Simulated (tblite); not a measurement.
**IPEA1-xTB run of C3H2FO (SMILES [H]/[C]=C(\F)C=O)**

What is the vertical doublet–quartet gap of C3H2FO at IPEA1-xTB? 

Program for the calculation: tblite 0.8.0.

20 further runs of the same task are left out: 20 set aside as unsound or not needed.

## (1) The molecule

C3H2FO has 7 atoms, charge 0, and is taken as a doublet. As SMILES, `[H]/[C]=C(\F)C=O`. The shape is that of a GFN2-xTB optimisation. This is one conformer, not always the lowest.

Bond lengths: C1–C2 1.294 Å, C2–F3 1.368 Å, C2–C4 1.494 Å, C4–O5 1.195 Å, C1–H6 1.060 Å, C4–H7 1.102 Å. Angles: C1–C2–F3 124.1°, C1–C2–C4 124.3°, F3–C2–C4 111.6°, C2–C4–O5 123.9°, C2–C1–H6 147.7°, C2–C4–H7 112.8°, O5–C4–H7 123.3°.

## (2) Energy and gradient at IPEA1-xTB

Input file xtb_job.py:

```python
import json
import numpy as np
from tblite.interface import Calculator
from tblite.interface import symbols_to_numbers

geometry = """
C     -0.978400     0.809620     0.622980
C      0.112010     0.159900     0.373440
F      1.194090     0.129790     1.209380
C      0.346330    -0.649640    -0.860570
O      1.356420    -1.247310    -1.083430
H     -1.515800     1.436650     1.287150
H     -0.514660    -0.639000    -1.548960
"""
lines = [l.split() for l in geometry.strip().splitlines()]
symbols = [l[0] for l in lines]
numbers = np.array(symbols_to_numbers(symbols))
positions = np.array([l[1:4] for l in lines], float) / 0.5291772

xtb = Calculator("IPEA1-xTB", numbers, positions, charge=0, uhf=1)
xtb.set("verbosity", 0)
xtb.set("accuracy", 0.1)
xtb.add("spin-polarization", 1.0)
wfn = xtb.singlepoint()

print(f"Total energy: {wfn.get('energy') * 2625.4996:.8f} kJ/mol")
eps = np.atleast_2d(wfn.get("orbital-energies")) * 27.211386
occ = np.atleast_2d(wfn.get("orbital-occupations"))
filled = occ.sum(axis=0) if eps.shape[0] == 1 else occ[0]
homo = np.nonzero(filled > 0.5)[0].max()
print(f"HOMO {eps[0, homo]:.4f} eV")
if homo + 1 < eps.shape[1]:
    print(f"LUMO {eps[0, homo + 1]:.4f} eV, gap {eps[0, homo + 1] - eps[0, homo]:.4f} eV")
mu = wfn.get("dipole") * 2.541746
print(f"dipole: {np.linalg.norm(mu):.4f} D, components " + " ".join(f"{c:.4f}" for c in mu))
q = wfn.get("charges")
g = wfn.get("gradient")
print("atom     charge      dE/dx        dE/dy        dE/dz   (Eh/bohr)")
for i, s in enumerate(symbols):
    print(f"{s:<2}{i + 1:<3} {q[i]:9.4f} {g[i, 0]:12.7f} {g[i, 1]:12.7f} {g[i, 2]:12.7f}")
print(f"gradient norm {np.linalg.norm(g):.6f} Eh/bohr")
out = {k: np.asarray(wfn.get(k)).tolist() for k in ("energy", "gradient", "charges", "dipole", "orbital-energies", "orbital-occupations")}
out.update(symbols=symbols, positions=(positions * 0.529177210903).tolist())
json.dump(out, open("results.json", "w"))
```

Command:

```sh
$ python xtb_job.py
```

The log of the run:

```text
Total energy: -47977.21098799 kJ/mol
HOMO -11.2841 eV
LUMO -8.2338 eV, gap 3.0503 eV
dipole: 4.4772 D, components -4.0701 1.8646 -0.0579
atom     charge      dE/dx        dE/dy        dE/dz   (Eh/bohr)
C 1     -0.0195    0.0026471   -0.0041043   -0.0050684
C 2      0.1141   -0.0104452    0.0111215    0.0110130
F 3     -0.1664    0.0080215   -0.0003477    0.0059840
C 4      0.1661    0.0013447   -0.0053817   -0.0084334
O 5     -0.2587   -0.0030184    0.0010120   -0.0006716
H 6      0.1012    0.0016516   -0.0013666   -0.0010395
H 7      0.0632   -0.0002013   -0.0009331   -0.0017841
gradient norm 0.025023 Eh/bohr
```

It took 0.22 s on 1 thread of Intel Xeon at 2.70GHz, shared host.

## (3) The quartet

Input file geom.xyz:

```xyz
7
start geometry
C     -0.978400     0.809620     0.622980
C      0.112010     0.159900     0.373440
F      1.194090     0.129790     1.209380
C      0.346330    -0.649640    -0.860570
O      1.356420    -1.247310    -1.083430
H     -1.515800     1.436650     1.287150
H     -0.514660    -0.639000    -1.548960
```

Input file script.py:

```python
import json
import numpy as np
from tblite.interface import Calculator
from tblite.interface import symbols_to_numbers

symbols = list(map(str, np.loadtxt("geom.xyz", skiprows=2, usecols=0, dtype=str, ndmin=1)))
numbers = np.array(symbols_to_numbers(symbols))
positions = np.loadtxt("geom.xyz", skiprows=2, usecols=(1, 2, 3), ndmin=2) / 0.529177210903

calculator = Calculator("IPEA1-xTB", numbers, positions, charge=0, uhf=3)
calculator.set("verbosity", 0)
calculator.set("accuracy", 0.1)
calculator.add("spin-polarization", 1.0)
wfn = calculator.singlepoint()

print(f"Total energy: {wfn.get('energy') * 627.5095:.8f} kcal/mol")
eps = np.atleast_2d(wfn.get("orbital-energies")) * 27.211386
occ = np.atleast_2d(wfn.get("orbital-occupations"))
filled = occ.sum(axis=0) if eps.shape[0] == 1 else occ[0]
homo = np.nonzero(filled > 0.5)[0].max()
print(f"HOMO {eps[0, homo]:.4f} eV")
if homo + 1 < eps.shape[1]:
    print(f"LUMO {eps[0, homo + 1]:.4f} eV, gap {eps[0, homo + 1] - eps[0, homo]:.4f} eV")
mu = wfn.get("dipole") * 2.541746
print(f"dipole: {np.linalg.norm(mu):.4f} D, components " + " ".join(f"{c:.4f}" for c in mu))
q = wfn.get("charges")
g = wfn.get("gradient")
print("atom     charge      dE/dx        dE/dy        dE/dz   (Eh/bohr)")
for i, s in enumerate(symbols):
    print(f"{s:<2}{i + 1:<3} {q[i]:9.4f} {g[i, 0]:12.7f} {g[i, 1]:12.7f} {g[i, 2]:12.7f}")
print(f"gradient norm {np.linalg.norm(g):.6f} Eh/bohr")
out = {k: np.asarray(wfn.get(k)).tolist() for k in ("energy", "gradient", "charges", "dipole", "orbital-energies", "orbital-occupations")}
out.update(symbols=symbols, positions=(positions * 0.529177210903).tolist())
json.dump(out, open("results.json", "w"))
```

Command:

```sh
$ python script.py
```

The log of the run:

```text
Total energy: -11375.14536459 kcal/mol
HOMO -8.1791 eV
LUMO -6.6726 eV, gap 1.5065 eV
dipole: 3.6787 D, components -3.4064 1.1279 -0.8107
atom     charge      dE/dx        dE/dy        dE/dz   (Eh/bohr)
C 1     -0.0680    0.0647717   -0.0395330   -0.0164752
C 2      0.1164   -0.0694477    0.0678537    0.0625062
F 3     -0.1505    0.0097641   -0.0010197    0.0062313
C 4      0.0897    0.0812665   -0.0761856   -0.0674535
O 5     -0.2050   -0.0818986    0.0517502    0.0238840
H 6      0.0893   -0.0016647   -0.0010066   -0.0031278
H 7      0.1281   -0.0027913   -0.0018590   -0.0055649
gradient norm 0.215567 Eh/bohr
```

It took 0.17 s on 1 thread of Intel Xeon at 2.70GHz, shared host.

## (4) What came out

Level: IPEA1-xTB.

| quantity | value |
| --- | --- |
| doublet: total energy | -18.27355 Eh |
| doublet: dipole moment | 4.48 D |
| doublet: HOMO energy (as the program lists it) | -11.28 eV |
| doublet: LUMO energy (as the program lists it) | -8.23 eV |
| doublet: largest force on an atom | 0.968 eV/Å |
| quartet: total energy | -18.12745 Eh |
| quartet: dipole moment | 3.68 D |
| quartet: HOMO energy (as the program lists it) | -8.18 eV |
| quartet: LUMO energy (as the program lists it) | -6.67 eV |
| quartet: largest force on an atom | 6.696 eV/Å |
| vertical energy of the quartet above the doublet | 3.976 eV |

What this shows: At this shape the quartet lies 3.98 eV (92 kcal/mol) above the doublet. The largest force (doublet) is 0.97 eV/Å: the shape isn't a stationary point for this species at this level.
